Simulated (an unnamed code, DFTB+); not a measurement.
## Relative energies of C5H7N isomers

3 of its isomers, all singlets with charge 0: A = 1-methylpyrrole `Cn1cccc1`; B = 3-methylpyrrole `Cc1cc[nH]c1`; C = 2-methyl-1H-pyrrole `Cc1ccc[nH]1`.

Shapes, held fixed at every level: PBE0-D4/def2-TZVP. Programs: unnamed code, DFTB+ 25.1.

Enthalpies at 298 K in kJ/mol, with harmonic thermal terms from PBE0-D4/def2-TZVP. Measured gas-phase heats of formation: A CRC Handbook of Chemistry and Physics; B CRC Handbook of Chemistry and Physics; C CRC Handbook of Chemistry and Physics.

```tsv
level	kind	B − A	C − A
DFTB2	semi-empirical	-34.1	-39.7
HF/def2-SVP	Hartree–Fock	-21.1	-27.4
PBE-D4/def2-TZVPP	GGA	-25.2	-30.5
r2SCAN0-D4/def2-TZVPP	global hybrid	-26.1	-32.3
B2PLYP/def2-TZVPP	double hybrid	-23.3	-28.7
MP2/def2-TZVPP	perturbation theory	-23.3	-28.4
CCSD(T)/def2-TZVPP	coupled cluster or CI	-23.3	-28.7
CCSD(T)/CBS estimate	coupled cluster or CI	-24.6	-30.3
measured	experiment	-32.9	-29.1
```

Experiment puts B lowest of these. DFTB2, HF/def2-SVP, PBE-D4/def2-TZVPP, r2SCAN0-D4/def2-TZVPP, B2PLYP/def2-TZVPP, MP2/def2-TZVPP put another isomer lowest. Mean absolute errors: PBE-D4/def2-TZVPP 4.5; CCSD(T)/CBS estimate 4.7; r2SCAN0-D4/def2-TZVPP 5.0; B2PLYP/def2-TZVPP 5.0; CCSD(T)/def2-TZVPP 5.0; MP2/def2-TZVPP 5.2; DFTB2 5.9; HF/def2-SVP 6.8 kJ/mol. The CBS estimate extrapolates MP2 from def2-TZVPP and def2-QZVPP and adds CCSD(T) − MP2 in the triple-zeta set, cores frozen.

Cost (inputs of 13 atoms): CCSD(T)/def2-TZVPP single point in the unnamed code (3 runs), 2.8 to 5 min each on 4 threads. The hosts were shared, and the unnamed code was a development build.
